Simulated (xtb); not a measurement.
CHCl3, charge -1, doublet, at the geometry of the source list (a state made from the parent by changing its charge; the spin is typed, not shown lowest); GFN2-xTB in xtb.

Here is a job for xtb.
```
$ xtb mol.xyz --gfn 2 --chrg -1 --uhf 1 --acc 0.1 --json

# file mol.xyz
5

Cl    -0.80000000     1.48110000    -0.43510000
C      0.00290000     0.00110000     0.11580000
Cl    -0.90250000    -1.42970000    -0.40560000
Cl     1.66890000    -0.06370000    -0.48340000
H      0.03060000     0.01120000     1.20840000
```

Output, abridged:

```
   ID    Z sym.   atoms
    1   17 Cl     1, 3, 4
    2    6 C      2
    3    1 H      5

           -------------------------------------------------
          |                Calculation Setup                |
           -------------------------------------------------

           -------------------------------------------------
          |                 G F N 2 - x T B                 |
           -------------------------------------------------

          ...................................................
          :                      SETUP                      :
          :.................................................:
          :  # basis functions                  35          :
          :  # atomic orbitals                  32          :
          :  # shells                           12          :
          :  # electrons                        27          :
          :  max. iterations                   250          :
          :  Hamiltonian                  GFN2-xTB          :
          :  restarted?                      false          :
          :  GBSA solvation                  false          :
          :  PC potential                    false          :
          :  electronic temp.          300.0000000     K    :
          :  accuracy                    0.1000000          :
          :  -> integral cutoff          0.3500000E+02      :
          :  -> integral neglect         0.1000000E-08      :
          :  -> SCF convergence          0.1000000E-06 Eh   :
          :  -> wf. convergence          0.1000000E-04 e    :
          :  Broyden damping             0.4000000          :
          :  net charge                         -1          :
          :  unpaired electrons                  1          :
          ...................................................

 iter      E             dE          RMSdq      gap      omega  full diag
   1    -16.2808621 -0.162809E+02  0.773E+00    1.88       0.0  T
   2    -16.4318730 -0.151011E+00  0.511E+00    1.64       1.0  T
   3    -16.4529697 -0.210967E-01  0.290E+00    1.78       1.0  T
   4    -16.4547117 -0.174201E-02  0.912E-01    1.82       1.0  T
   5    -16.4527592  0.195250E-02  0.896E-01    1.93       1.0  T
   6    -16.4560105 -0.325132E-02  0.175E-01    1.88       1.0  T
   7    -16.4561085 -0.979207E-04  0.623E-02    1.88       1.0  T
   8    -16.4561137 -0.523739E-05  0.291E-02    1.88       1.5  T
   9    -16.4561151 -0.145471E-05  0.148E-02    1.88       3.0  T
[...]
         :: total energy             -16.427606927848 Eh    ::
[...]
       ...                                ...                  ...
        32                          0.3537483               9.6260
      -------------------------------------------------------------
                  HL-Gap            0.0691761 Eh            1.8824 eV
             Fermi-level           -0.0783052 Eh           -2.1308 eV

     #   Z          covCN         q      C6AA      α(0)
     1  17 Cl       1.156    -0.374   111.306    16.141
     2   6 C        3.589     0.142    18.881     6.298
     3  17 Cl       1.156    -0.374   111.308    16.141
     4  17 Cl       1.156    -0.374   111.308    16.141
     5   1 H        0.924    -0.020     3.438     2.900

 Mol. C6AA /au·bohr⁶  :       1431.870682
 Mol. C8AA /au·bohr⁸  :      54853.037409
 Mol. α(0) /au        :         57.620163

Wiberg/Mayer (AO) data.
largest (>0.10) Wiberg bond orders for each atom

 ---------------------------------------------------------------------------
     #   Z sym  total        # sym  WBO       # sym  WBO       # sym  WBO
 ---------------------------------------------------------------------------
     1  17 Cl   1.059 --     2 C    0.875
     2   6 C    3.603 --     5 H    0.979     1 Cl   0.875     3 Cl   0.874
                             4 Cl   0.874
     3  17 Cl   1.058 --     2 C    0.874
     4  17 Cl   1.058 --     2 C    0.874
     5   1 H    0.999 --     2 C    0.979
 ---------------------------------------------------------------------------

Topologies differ in total number of bonds
Writing topology from bond orders to xtbtopo.mol

molecular dipole:
                 x           y           z       tot (Debye)
 q only:        0.023       0.009       0.920
   full:        0.036       0.013       1.407       3.578
molecular quadrupole (traceless):
                xx          xy          yy          xz          yz          zz
 q only:       -2.387       0.001      -2.390       0.182       0.066       4.777
  q+dip:       -5.174       0.003      -5.182       0.394       0.143      10.356
   full:       -4.631       0.003      -4.637       0.353       0.128       9.268

           -------------------------------------------------
          | TOTAL ENERGY              -16.427606927848 Eh   |
          | GRADIENT NORM               0.115165479792 Eh/α |
          | HOMO-LUMO GAP               1.882378448059 eV   |
           -------------------------------------------------

normal termination of xtb
```
